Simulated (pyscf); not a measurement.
Routes from H₂S + H₂C=CH₂

Candidate steps break at most two bonds and form at most two. Each was searched with GFN2-xTB (tblite) first. Single points on ωB97X-D3(BJ)/def2-SVP structures (PySCF, gas phase). MP2 and CC: frozen core, UHF for open shells. ΔMP2 is the change of the MP2 total energy from the triple- to the quadruple-zeta basis. Energies: CCSD(T)/def2-TZVPP + ΔMP2(QZVPP), kJ/mol, from the separated reactants, singlet surface.

| products | type | ΔE‡ | ΔE | ΔG‡ 298 K | ΔG‡ 900 K | ν‡ (cm⁻¹) |
|---|---|---|---|---|---|---|
| H₃C–CH₂–SH | addition across a multiple bond or ene-type step | 204.9 | -95.7 | 243.0 | 325.7 | 1331i |
| H₂S + H₂C=CH₂ | four-centre exchange | 291.2 | 0.0 | 324.4 | 402.1 | 809i |

Row 1: On the product side the descent stops at a nearly eclipsed arrangement about the C–C bond, which is not a stable conformer, 14.9 kJ/mol over the lowest minimum found and 312.3 kJ/mol under the saddle at ωB97X-D3(BJ). 

Plain bond fissions and candidates not yet searched are not listed, and one of them may be faster. Each barrier is that of the saddle found; lower ones may exist. The restricted solution at row 2's saddle is unstable towards spin polarisation, so biradical character is likely there and its single-reference numbers are less safe; at row 1's saddle it is stable. The CCSD(T) − MP2 part came from the unnamed code, without density fitting, on the same reference. The largest closed-shell T1 diagnostic is 0.045, which may signal static correlation.
